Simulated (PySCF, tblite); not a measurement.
# C4H9PS: changes of charge, electronic excitations, EPR parameters

Aim: compute the changes of charge, electronic excitations, EPR parameters of C4H9PS (`CC[C@@H]1C[P@@H]1=S`).

Computed with tblite 0.8.0 and PySCF 2.14.0 and routines of our own; the level stands in each step. Atoms count from 0.

## 1. The system as given

15 atoms, charge 0, multiplicity 1; geometry from: start built from the parent or by distance geometry.

## 2. Geometry optimisation with GFN2-xTB

The job: settings as JSON, then the geometry in Å.

```
{"job": {"kind": "relax", "xc": "GFN2-xTB", "basis": "xTB"}, "charge": 0, "multiplicity": 1}
C      1.814600     0.745700    -0.639000
C      0.550800    -0.068900    -0.962400
C     -0.054200    -0.607700     0.312000
C     -1.500000    -0.996900     0.286100
P     -1.004700     0.462500     1.409600
S     -2.018000     1.879800     0.527100
H      2.543100     0.166600    -0.100800
H      1.559800     1.631000    -0.013300
H      2.265700     1.102000    -1.562400
H      0.838700    -0.929100    -1.566000
H     -0.149000     0.518900    -1.532000
H      0.608500    -1.276400     0.814800
H     -1.809100    -1.863800     0.912700
H     -2.113200    -0.782900    -0.555800
H     -1.541700     0.035300     2.625600
```

Run with:

```bash
> OMP_NUM_THREADS=1 python redox_run.py task.json out
```

The driver reads the jobs from task.json and runs them one after another.

The program printed:

```text
step      E/eV     max force
  0    -513.53055    2.407
  1    -513.71158    1.266
  2    -513.81751    1.267
  3    -513.95002    0.908
  4    -513.99683    0.981
  5    -514.04850    0.701
  6    -514.09069    0.623
  7    -514.12134    0.508
  8    -514.15180    0.652
  9    -514.18743    0.621
 10    -514.22326    0.523
 11    -514.24654    0.359
 12    -514.25573    0.239
 13    -514.25980    0.173
 14    -514.26213    0.116
 15    -514.26366    0.083
 16    -514.26473    0.088
 17    -514.26558    0.103
 18    -514.26629    0.076
 19    -514.26685    0.053
 20    -514.26722    0.049
 21    -514.26751    0.054
 22    -514.26780    0.056
 23    -514.26808    0.044
 24    -514.26833    0.044
 25    -514.26851    0.038
 26    -514.26864    0.039
 27    -514.26875    0.028
 28    -514.26883    0.022
 29    -514.26890    0.017
 30    -514.26896    0.022
 31    -514.26901    0.022
 32    -514.26905    0.017
 33    -514.26909    0.013
 34    -514.26912    0.018
 35    -514.26917    0.022
 36    -514.26921    0.017
 37    -514.26925    0.016
 38    -514.26928    0.013
 39    -514.26931    0.016
 40    -514.26934    0.016
 41    -514.26938    0.016
 42    -514.26941    0.013
 43    -514.26944    0.012
 44    -514.26946    0.012
 45    -514.26947    0.009
```

Hardware: 1 thread of Intel Xeon at 2.50GHz, shared host.

The steps of the relaxation: (not every step is listed)

```
step  energy from step 0 (eV)  largest force (eV/Å)
   0                   0.0000                2.4074
   1                  -0.1810                1.2658
   2                  -0.2870                1.2667
   3                  -0.4195                0.9083
   4                  -0.4663                0.9809
   5                  -0.5180                0.7012
   6                  -0.5601                0.6227
   7                  -0.5908                0.5080
   8                  -0.6213                0.6523
  11                  -0.7160                0.3592
  14                  -0.7316                0.1162
  17                  -0.7350                0.1028
  20                  -0.7367                0.0491
  23                  -0.7375                0.0441
  26                  -0.7381                0.0389
  29                  -0.7384                0.0173
  32                  -0.7385                0.0174
  35                  -0.7386                0.0216
  38                  -0.7387                0.0132
  40                  -0.7388                0.0158
  41                  -0.7388                0.0158
  42                  -0.7389                0.0130
  43                  -0.7389                0.0124
  44                  -0.7389                0.0122
  45                  -0.7389                0.0091
```

Distances of close pairs at the start and the end, largest changes first:

```
  bond  before (Å)  after (Å)  change (Å)
 C3–P4       1.907      1.822      -0.085
 C2–C3       1.497      1.543      +0.046
C3–H12       1.113      1.081      -0.032
 C0–H7       1.114      1.089      -0.025
 C2–P4       1.804      1.828      +0.024
C3–H13       1.063      1.084      +0.021
 P4–S5       1.953      1.935      -0.018
C2–H11       1.067      1.085      +0.018
```

The next job starts from the end point, and lists it.

## 3. Vibrational analysis with GFN2-xTB

The job: settings as JSON, then the geometry in Å.

```
{"job": {"kind": "ir", "xc": "GFN2-xTB", "basis": "xTB"}, "charge": 0, "multiplicity": 1}
C      1.786509     0.744101    -0.617197
C      0.545664    -0.083877    -0.927272
C     -0.075868    -0.616179     0.339668
C     -1.544997    -1.087298     0.302279
P     -1.264610     0.470519     1.204171
S     -1.885882     2.212405     0.635781
H      2.531864     0.145492    -0.097569
H      1.515324     1.587239     0.016325
H      2.227894     1.127407    -1.533077
H      0.802498    -0.916868    -1.587806
H     -0.185844     0.545025    -1.443269
H      0.591246    -1.221749     0.944221
H     -1.787751    -1.999189     0.830505
H     -2.042207    -0.998061    -0.656686
H     -1.222667     0.107012     2.546101
```

The program printed:

```text
mode    cm-1     km/mol
  1      55.6      1.53
  2     116.9      3.79
  3     155.4      5.33
  4     215.0      2.68
  5     244.3      0.45
  6     328.4      2.79
  7     425.6      2.40
  8     559.9      1.88
  9     591.3      3.37
 10     676.7     21.52
 11     750.0      2.73
 12     774.4     19.94
 13     822.7     23.17
 14     860.1     50.54
 15     887.7     39.21
 16     965.6     50.70
 17     990.0     33.34
 18    1010.6      4.52
 19    1060.7     45.98
 20    1101.0      2.98
 21    1118.5     10.45
 22    1169.6      3.53
 23    1236.7      0.45
 24    1268.9      3.44
 25    1340.5      0.79
 26    1384.7      2.68
 27    1413.4      4.72
 28    1470.8      2.85
 29    1495.5      2.84
 30    1497.9      2.44
 31    2255.0    165.07
 32    2950.2     40.43
 33    2963.7     16.98
 34    3010.9     10.94
 35    3023.8     35.94
 36    3031.8     33.19
 37    3035.8      5.65
 38    3049.7     23.82
 39    3061.3     13.72
ZPE 313.245  H(298)-E 336.247  G(298)-E 228.284 kJ/mol  S 362.11 J/(mol K)
```

The strongest bands and the atoms that carry them (share of the mass-weighted mode):

```
cm⁻¹  km/mol                                  atoms
 860    50.5  P4 17 %, H14 16 %, H13 15 %, H12 14 %
 888    39.2  H14 20 %, C3 18 %, H13 15 %, H12 11 %
 966    50.7            H8 21 %, H12 15 %, H11 14 %
 990    33.3                     H11 48 %, H13 11 %
1061    46.0     C2 17 %, C1 15 %, C0 15 %, C3 14 %
2255   165.1                               H14 97 %
2950    40.4                      H9 62 %, H10 28 %
3024    35.9                                H7 89 %
```

## 4. Single point (C₄H₉PS): wB97X-D3(BJ)/ma-def2-SVP

Geometry: GFN2-xTB.

Settings changed since step 3:

```diff
@@ -1,2 +1,2 @@
-{"job": {"kind": "ir", "xc": "GFN2-xTB", "basis": "xTB"}, "charge": 0, "multiplicity": 1}
+{"job": {"kind": "sp", "xc": "wB97X", "basis": "ma-def2-SVP", "d3": "d3bj", "grid": 2}, "charge": 0, "multiplicity": 1}
 C      1.786509     0.744101    -0.617197
```

The program printed:

```text
coarse grid: 13176 points
cycle   1  E = -896.9940847026  dE =  1.060e+00  |g| = 4.250e-01  |ddm| = 4.411e+00
cycle   2  E = -897.0161208596  dE = -2.204e-02  |g| = 3.812e-01  |ddm| = 1.980e+00
cycle   3  E = -897.0604015786  dE = -4.428e-02  |g| = 3.875e-02  |ddm| = 8.340e-01
cycle   4  E = -897.0608888784  dE = -4.873e-04  |g| = 1.929e-02  |ddm| = 1.525e-01
cycle   5  E = -897.0609912756  dE = -1.024e-04  |g| = 3.548e-03  |ddm| = 5.085e-02
cycle   6  E = -897.0609970054  dE = -5.730e-06  |g| = 1.298e-03  |ddm| = 1.451e-02
final grid: 116856 points
cycle   7  E = -897.1584505893  dE = -1.939e-05  |g| = 3.120e-03  |ddm| = 4.045e-02
cycle   8  E = -897.1584516602  dE = -1.071e-06  |g| = 2.610e-03  |ddm| = 8.580e-03
cycle   9  E = -897.1584534801  dE = -1.820e-06  |g| = 2.262e-04  |ddm| = 3.927e-03
cycle  10  E = -897.1584535007  dE = -2.059e-08  |g| = 1.341e-04  |ddm| = 7.973e-04
cycle  11  E = -897.1584535070  dE = -6.306e-09  |g| = 2.439e-05  |ddm| = 4.162e-04
converged SCF energy = -897.1584535070
```

Wall time 46 s (1 thread of Intel Xeon at 2.50GHz, shared host); peak memory 0.62 GiB.

## 5. Single point (C4H9PS+ (doublet)): wB97X-D3(BJ)/ma-def2-SVP

Geometry: GFN2-xTB, that of another charge or spin state.

Settings changed since step 4:

```diff
@@ -1,2 +1,2 @@
-{"job": {"kind": "sp", "xc": "wB97X", "basis": "ma-def2-SVP", "d3": "d3bj", "grid": 2}, "charge": 0, "multiplicity": 1}
+{"job": {"kind": "sp", "xc": "wB97X", "basis": "ma-def2-SVP", "d3": "d3bj", "grid": 2}, "charge": 1, "multiplicity": 2}
 C      1.786509     0.744101    -0.617197
```

The program printed:

```text
final grid: 116856 points
cycle   1  E = -896.8444823438  dE = -4.610e-09  |g| = 2.556e-05  |ddm| = 1.235e-04
converged SCF energy = -896.8444823438
```

It took 4.3 min on 1 thread of Intel Xeon at 2.50GHz, shared host; peak memory 0.72 GiB.

## 6. Relaxing the molecule with GFN2-xTB

This step treats C₄H₉PS+ (doublet), labelled `CC[C@@H]1C[P@@H]1=[S+]` (the label fixes atoms and charge, not where charge and spin sit).

The job: settings as JSON, then the geometry in Å.

```
{"job": {"kind": "relax", "xc": "GFN2-xTB", "basis": "xTB"}, "charge": 1, "multiplicity": 2}
C      1.802800     0.738000    -0.622500
C      0.534900    -0.075200    -0.950300
C     -0.058400    -0.623800     0.342900
C     -1.547500    -1.072700     0.281700
P     -1.267800     0.466700     1.215500
S     -1.896900     2.210700     0.627000
H      2.532300     0.151300    -0.108600
H      1.526800     1.596300     0.021300
H      2.236900     1.120600    -1.534300
H      0.793100    -0.919500    -1.582500
H     -0.192800     0.541100    -1.450100
H      0.582800    -1.228500     0.944100
H     -1.798900    -1.996800     0.847100
H     -2.034800    -1.000000    -0.665600
H     -1.230100     0.123900     2.546600
```

The program printed:

```text
step      E/eV     max force
  0    -501.39348    2.097
  1    -501.49522    0.857
  2    -501.51833    0.544
  3    -501.53754    0.191
  4    -501.53988    0.130
  5    -501.54321    0.146
  6    -501.54539    0.189
  7    -501.54755    0.153
  8    -501.54891    0.092
  9    -501.54980    0.073
 10    -501.55042    0.077
 11    -501.55099    0.061
 12    -501.55152    0.055
 13    -501.55198    0.055
 14    -501.55233    0.053
 15    -501.55258    0.038
 16    -501.55277    0.035
 17    -501.55294    0.040
 18    -501.55312    0.044
 19    -501.55331    0.035
 20    -501.55347    0.029
 21    -501.55361    0.031
 22    -501.55376    0.034
 23    -501.55397    0.045
 24    -501.55430    0.058
 25    -501.55473    0.074
 26    -501.55524    0.065
 27    -501.55583    0.077
 28    -501.55657    0.086
 29    -501.55749    0.077
 30    -501.55849    0.095
 31    -501.55945    0.072
 32    -501.56037    0.081
 33    -501.56134    0.091
 34    -501.56227    0.076
 35    -501.56302    0.073
 36    -501.56360    0.054
 37    -501.56405    0.054
 38    -501.56449    0.056
 39    -501.56496    0.050
 40    -501.56534    0.040
 41    -501.56559    0.054
 42    -501.56577    0.041
 43    -501.56594    0.033
 44    -501.56617    0.026
 45    -501.56628    0.024
 46    -501.56638    0.024
 47    -501.56648    0.029
 48    -501.56666    0.041
 49    -501.56692    0.051
 50    -501.56724    0.044
 51    -501.56750    0.036
 52    -501.56767    0.029
 53    -501.56779    0.023
 54    -501.56790    0.027
 55    -501.56799    0.017
 56    -501.56805    0.017
 57    -501.56811    0.018
 58    -501.56816    0.021
 59    -501.56821    0.018
 60    -501.56824    0.012
 61    -501.56826    0.012
 62    -501.56828    0.012
 63    -501.56830    0.016
 64    -501.56832    0.012
 65    -501.56834    0.007
```

Hardware: 1 thread of Intel Xeon at 2.50GHz, shared host.

Relaxation path: (not every step is listed)

```
step  energy from step 0 (eV)  largest force (eV/Å)
   0                   0.0000                2.0970
   1                  -0.1017                0.8570
   2                  -0.1248                0.5441
   3                  -0.1441                0.1905
   4                  -0.1464                0.1301
   5                  -0.1497                0.1464
   6                  -0.1519                0.1888
   7                  -0.1541                0.1528
   8                  -0.1554                0.0921
  13                  -0.1585                0.0554
  18                  -0.1596                0.0443
  23                  -0.1605                0.0450
  28                  -0.1631                0.0865
  33                  -0.1679                0.0911
  38                  -0.1710                0.0561
  43                  -0.1725                0.0328
  48                  -0.1732                0.0414
  53                  -0.1743                0.0232
  58                  -0.1747                0.0208
  60                  -0.1748                0.0124
  61                  -0.1748                0.0120
  62                  -0.1748                0.0122
  63                  -0.1748                0.0162
  64                  -0.1748                0.0116
  65                  -0.1749                0.0066
```

Distances of close pairs at the start and the end, largest changes first:

```
  bond  before (Å)  after (Å)  change (Å)
 C2–C3       1.556      1.500      -0.056
 C2–P4       1.848      1.890      +0.042
 C1–C2       1.525      1.497      -0.028
C3–H12       1.112      1.085      -0.027
 C3–P4       1.822      1.845      +0.023
C2–H11       1.067      1.088      +0.021
 C0–H6       1.068      1.087      +0.019
 C0–C1       1.542      1.522      -0.019
```

The next job starts from the end point, and lists it.

## 7. Vibrational analysis with GFN2-xTB

The job: settings as JSON, then the geometry in Å.

```
{"job": {"kind": "ir", "xc": "GFN2-xTB", "basis": "xTB"}, "charge": 1, "multiplicity": 2}
C      1.670056     0.828975    -0.593559
C      0.559808    -0.151124    -0.945645
C     -0.103227    -0.742465     0.259588
C     -1.567385    -1.069576     0.263057
P     -1.187895     0.425962     1.274229
S     -1.470964     2.249100     0.636704
H      2.401671     0.381935     0.075048
H      1.246682     1.710588    -0.104218
H      2.181481     1.159449    -1.492664
H      0.996942    -0.983738    -1.510939
H     -0.173441     0.328087    -1.598924
H      0.540665    -1.353274     0.888725
H     -1.899808    -1.950900     0.800843
H     -2.120022    -0.874910    -0.651243
H     -1.092219     0.073851     2.611349
```

The program printed:

```text
mode    cm-1     km/mol
  1      59.8      0.23
  2     129.4      1.79
  3     138.9      2.53
  4     215.2      2.71
  5     232.5      1.71
  6     325.4      2.74
  7     430.2      3.51
  8     479.4      9.18
  9     528.4      2.57
 10     602.5      6.91
 11     672.0      6.45
 12     733.8      5.94
 13     796.6     30.62
 14     829.4     24.21
 15     864.6     20.42
 16     926.1     32.05
 17     969.5      7.52
 18    1002.3     31.31
 19    1036.6     26.48
 20    1078.5     24.21
 21    1122.5     10.56
 22    1161.8      1.45
 23    1175.8     25.27
 24    1244.1      7.20
 25    1325.4      2.53
 26    1363.7     14.30
 27    1403.0     39.56
 28    1409.1     21.94
 29    1453.9     10.50
 30    1470.0      6.43
 31    2290.3     33.25
 32    2917.2     41.82
 33    2958.9     55.44
 34    2978.7     25.17
 35    2990.4      5.08
 36    3016.1     36.09
 37    3044.1      8.57
 38    3050.3      5.78
 39    3070.4      0.95
ZPE 308.017  H(298)-E 331.639  G(298)-E 221.138 kJ/mol  S 370.62 J/(mol K)
```

The strongest bands and the atoms that carry them (share of the mass-weighted mode):

```
cm⁻¹  km/mol                                atoms
 797    30.6  H9 27 %, H10 20 %, H7 14 %, C1 12 %
 926    32.0           H11 41 %, C2 15 %, H8 12 %
1002    31.3          H13 41 %, H12 38 %, C3 18 %
1403    39.6                    H10 44 %, H9 37 %
2290    33.2                             H14 97 %
2917    41.8                              H9 90 %
2959    55.4                              H7 91 %
3016    36.1                   H13 61 %, H12 35 %
```

## 8. Single point (C4H9PS): wB97X-D3(BJ)/ma-def2-SVP

Geometry: GFN2-xTB, that of another charge or spin state.

Settings changed since step 7:

```diff
@@ -1,2 +1,2 @@
-{"job": {"kind": "ir", "xc": "GFN2-xTB", "basis": "xTB"}, "charge": 1, "multiplicity": 2}
+{"job": {"kind": "sp", "xc": "wB97X", "basis": "ma-def2-SVP", "d3": "d3bj", "grid": 2}, "charge": 0, "multiplicity": 1}
 C      1.670056     0.828975    -0.593559
```

The program printed:

```text
coarse grid: 13176 points
cycle   1  E = -896.9836394132  dE =  1.036e+00  |g| = 4.366e-01  |ddm| = 4.420e+00
cycle   2  E = -897.0064951880  dE = -2.286e-02  |g| = 3.960e-01  |ddm| = 2.106e+00
cycle   3  E = -897.0548808613  dE = -4.839e-02  |g| = 3.836e-02  |ddm| = 8.878e-01
cycle   4  E = -897.0553667255  dE = -4.859e-04  |g| = 1.997e-02  |ddm| = 1.642e-01
cycle   5  E = -897.0554780413  dE = -1.113e-04  |g| = 3.998e-03  |ddm| = 5.136e-02
cycle   6  E = -897.0554855541  dE = -7.513e-06  |g| = 1.496e-03  |ddm| = 1.647e-02
final grid: 116856 points
cycle   7  E = -897.1528935329  dE = -2.010e-05  |g| = 3.267e-03  |ddm| = 4.289e-02
cycle   8  E = -897.1528946434  dE = -1.111e-06  |g| = 2.853e-03  |ddm| = 9.265e-03
cycle   9  E = -897.1528968419  dE = -2.198e-06  |g| = 2.626e-04  |ddm| = 4.448e-03
cycle  10  E = -897.1528968763  dE = -3.442e-08  |g| = 1.514e-04  |ddm| = 1.008e-03
cycle  11  E = -897.1528968863  dE = -1.002e-08  |g| = 3.155e-05  |ddm| = 5.592e-04
cycle  12  E = -897.1528968875  dE = -1.130e-09  |g| = 1.475e-05  |ddm| = 2.354e-04
converged SCF energy = -897.1528968875
```

It took 44 s on 1 thread of Intel Xeon at 2.50GHz, shared host; peak memory 0.62 GiB.

## 9. Single point (C₄H₉PS+ (doublet), CC[C@@H]1C[P@@H]1=[S+]): wB97X-D3(BJ)/ma-def2-SVP

Geometry: GFN2-xTB.

Settings changed since step 8:

```diff
@@ -1,2 +1,2 @@
-{"job": {"kind": "sp", "xc": "wB97X", "basis": "ma-def2-SVP", "d3": "d3bj", "grid": 2}, "charge": 0, "multiplicity": 1}
+{"job": {"kind": "sp", "xc": "wB97X", "basis": "ma-def2-SVP", "d3": "d3bj", "grid": 2}, "charge": 1, "multiplicity": 2}
 C      1.670056     0.828975    -0.593559
```

The program printed:

```text
final grid: 116856 points
cycle   1  E = -896.8425944269  dE = -2.942e-02  |g| = 1.222e-01  |ddm| = 8.068e-01
cycle   2  E = -896.8490957052  dE = -6.501e-03  |g| = 7.273e-02  |ddm| = 3.924e-01
cycle   3  E = -896.8522478667  dE = -3.152e-03  |g| = 1.089e-02  |ddm| = 1.503e-01
cycle   4  E = -896.8524274286  dE = -1.796e-04  |g| = 6.914e-03  |ddm| = 2.808e-02
cycle   5  E = -896.8525454451  dE = -1.180e-04  |g| = 2.480e-03  |ddm| = 3.248e-02
cycle   6  E = -896.8525706201  dE = -2.518e-05  |g| = 1.508e-03  |ddm| = 1.406e-02
cycle   7  E = -896.8525787677  dE = -8.148e-06  |g| = 7.221e-04  |ddm| = 9.443e-03
cycle   8  E = -896.8525809459  dE = -2.178e-06  |g| = 3.914e-04  |ddm| = 5.126e-03
cycle   9  E = -896.8525817490  dE = -8.031e-07  |g| = 1.474e-04  |ddm| = 3.790e-03
cycle  10  E = -896.8525818814  dE = -1.324e-07  |g| = 8.579e-05  |ddm| = 1.298e-03
cycle  11  E = -896.8525819185  dE = -3.705e-08  |g| = 5.954e-05  |ddm| = 5.301e-04
cycle  12  E = -896.8525819456  dE = -2.710e-08  |g| = 4.514e-05  |ddm| = 4.397e-04
cycle  13  E = -896.8525819664  dE = -2.088e-08  |g| = 3.677e-05  |ddm| = 3.979e-04
cycle  14  E = -896.8525819916  dE = -2.518e-08  |g| = 2.405e-05  |ddm| = 6.450e-04
cycle  15  E = -896.8525820046  dE = -1.297e-08  |g| = 1.241e-05  |ddm| = 6.294e-04
cycle  16  E = -896.8525820067  dE = -2.132e-09  |g| = 5.234e-06  |ddm| = 2.869e-04
converged SCF energy = -896.8525820067
```

Run time: 2.3 min. Hardware: 1 thread of Intel Xeon at 2.50GHz, shared host; peak memory 0.71 GiB.

## 10. Single point (C₄H₉PS): wB97X-D3(BJ)/ma-def2-SVP in N,N-dimethylformamide

Geometry: GFN2-xTB.

The job: settings as JSON, then the geometry in Å.

```
{"job": {"kind": "sp", "xc": "wB97X", "basis": "ma-def2-SVP", "d3": "d3bj", "grid": 2, "solvent": "N,N-dimethylformamide"}, "charge": 0, "multiplicity": 1}
C      1.786509     0.744101    -0.617197
C      0.545664    -0.083877    -0.927272
C     -0.075868    -0.616179     0.339668
C     -1.544997    -1.087298     0.302279
P     -1.264610     0.470519     1.204171
S     -1.885882     2.212405     0.635781
H      2.531864     0.145492    -0.097569
H      1.515324     1.587239     0.016325
H      2.227894     1.127407    -1.533077
H      0.802498    -0.916868    -1.587806
H     -0.185844     0.545025    -1.443269
H      0.591246    -1.221749     0.944221
H     -1.787751    -1.999189     0.830505
H     -2.042207    -0.998061    -0.656686
H     -1.222667     0.107012     2.546101
```

The program printed:

```text
final grid: 116856 points
cycle   1  E = -897.1705891147  dE = -2.547e-03  |g| = 3.136e-02  |ddm| = 4.363e-01
cycle   2  E = -897.1709692326  dE = -3.801e-04  |g| = 1.857e-02  |ddm| = 1.432e-01
cycle   3  E = -897.1710981092  dE = -1.289e-04  |g| = 6.091e-03  |ddm| = 5.474e-02
cycle   4  E = -897.1711270626  dE = -2.895e-05  |g| = 1.844e-03  |ddm| = 4.574e-02
cycle   5  E = -897.1711292299  dE = -2.167e-06  |g| = 4.949e-04  |ddm| = 1.062e-02
cycle   6  E = -897.1711293735  dE = -1.437e-07  |g| = 1.366e-04  |ddm| = 2.947e-03
cycle   7  E = -897.1711293916  dE = -1.812e-08  |g| = 4.716e-05  |ddm| = 1.230e-03
cycle   8  E = -897.1711293934  dE = -1.794e-09  |g| = 1.547e-05  |ddm| = 3.216e-04
converged SCF energy = -897.1711293934
```

Wall time 53 s (1 thread of Intel Xeon at 2.50GHz, shared host); peak memory 0.75 GiB.

(Continued in part 2 of 2.)
